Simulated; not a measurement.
The input, for the program:

```yaml
crystal:
  periodic: [false, false, false]
  atoms:
    - {symbol: B, position_ang: [0.000000, 0.000000, 0.000000]}
    - {symbol: C, position_ang: [0.000000, 0.000000, 1.488912]}
basis:
  gaussian: {orbitals: cc-pVDZ}
magnetization: {spin_polarized: true, initial_magnetization: 5}
hamiltonian: {xc: {name: PBE}}
correlation: {method: bccd_t, electrons: outside_noble_gas, diis_vectors: 2}
output: {forces: true}
```

```sh
$ dft run in.yaml --threads 1 --pin off --events-out ev --progress --plain --max-ram 2393MiB
```

What does the program do with this input?

Converged. The settings were drawn as a stress test.
```
266 factors; integrals over basis functions are off by at most 1.4e-3 eV
mean field evaluation 1: about -1697.8829 eV, gradient 1.1e1 eV
mean field evaluation 2: about -1697.8811 eV, gradient 1.1e1 eV
mean field evaluation 4: about -1698.6724 eV, gradient 1.4e0 eV
mean field evaluation 8: about -1698.6882 eV, gradient 5.0e-3 eV
mean field evaluation 16: about -1698.6887 eV, gradient 1.6e-2 eV
mean field -1698.68820949 eV, -62.4256402866 hartree, gradient 7.0e-6 eV, S^2 8.750982; 2 other end points of the search recorded, 0 dependent functions left out
2 core orbitals not correlated: weight in the atoms' cores, before any rotation towards them, 1.000 or more for the frozen orbitals, at most 0.000 for the correlated occupied ones
reference -1693.57156102 eV, -62.2376069233 hartree; 6, 1 occupied and 20, 25 virtual orbitals, 266 factors
second order -2.30682689 eV of doubles, -0.10427040 eV of singles
cycle   1  -2.78477504 eV  change   -3.7e-1 eV  update   4.0e-2
cycle   2  -2.89026150 eV  change   -1.1e-1 eV  update   1.4e-2
cycle   3  -2.90117650 eV  change   -1.1e-2 eV  update   4.8e-3
cycle   4  -2.90254193 eV  change   -1.4e-3 eV  update   1.7e-3
cycle   5  -2.90238049 eV  change    1.6e-4 eV  update   5.4e-4
cycle   6  -2.90227386 eV  change    1.1e-4 eV  update   2.1e-4
cycle   7  -2.90218597 eV  change    8.8e-5 eV  update   9.8e-5
cycle   8  -2.90216265 eV  change    2.3e-5 eV  update   4.7e-5
cycle   9  -2.90215285 eV  change    9.8e-6 eV  update   2.2e-5
cycle  10  -2.90215508 eV  change   -2.2e-6 eV  update   9.0e-6
cycle  11  -2.90215591 eV  change   -8.2e-7 eV  update   3.8e-6
cycle  12  -2.90215716 eV  change   -1.3e-6 eV  update   1.4e-6
cycle  13  -2.90215761 eV  change   -4.5e-7 eV  update   6.7e-7
perturbative correction -0.06709784 eV, -0.0024658001 hartree
the calculation of the forces begins
Total energy: -1696.54081647 eV, -62.3467250484 hartree
Atom 0 at     0.000000     0.000000     0.000000 Å, force     0.000000     0.000000    -3.389780 eV/Å
Atom 1 at     0.000000     0.000000     1.488912 Å, force    -0.000000    -0.000000     3.389780 eV/Å
Dipole moment:     0.000000     0.000000     0.157862 e Å
```

Cost: the BCCD(T)/cc-pVDZ run behind this (2 atoms in its input) needed 1.4 s on one thread of Intel Xeon at 2.6 GHz. The host was shared, and the program was a development build.
